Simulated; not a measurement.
The N1–N2 bond of N2 is stretched (multiplicity 1).


Cores are frozen in the correlated methods.

Programs: an electronic-structure code (Gaussian basis) for Hartree–Fock, density functionals and correlated methods. Each number belongs to the level named beside it.

FIC-MRCISD+Q on CASSCF(10,8)/cc-pVTZ, total energies (hartree):

```csv
R (Å),CASSCF,MRCISD,weight c² of the reference
1.091,-109.131070,-109.360604,0.94730
1.909,-108.824944,-109.055279,0.93472
4.364,-108.794753,-109.014457,0.93612
```

Question: Add the Davidson correction (E_MRCISD − E_CASSCF)(1 − c²)/c² and give the energies above the first point at the three levels.

Answer: 
Corrections (hartree): -0.012769, -0.016086, -0.014992. Above the first point (kcal/mol):
- R = 1.909 Å: CASSCF 192.1, MRCISD 191.6, with the correction 189.5
- R = 4.364 Å: CASSCF 211.0, MRCISD 217.2, with the correction 215.8

The program is a first-principles code.
